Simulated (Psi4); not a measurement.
HLi, charge +1, doublet, at the geometry of the source list (a state made from the parent by changing its charge; the spin is typed, not shown lowest).

Here is a job for Psi4.
```
memory 2 GB

molecule mol {
1 2
  Li    0.000000    0.000000    0.820000
  H     0.000000    0.000000   -0.820000
}

set basis cc-pvdz
set reference uhf
set scf_type pk
set puream true
set d_convergence 1e-8

energy('scf')
print_variables()
```

Question: What does this run give for the nuclear repulsion energy, number of basis functions, <S^2>, total energy?

Answer: 
The nuclear repulsion energy comes out as 0.9680 Eh and the number of basis functions comes out as 19. The <S^2> is 0.750 and the total energy is -7.728365 Ha.

These values belong to the state on which the SCF converged, which isn't shown to be the lowest.
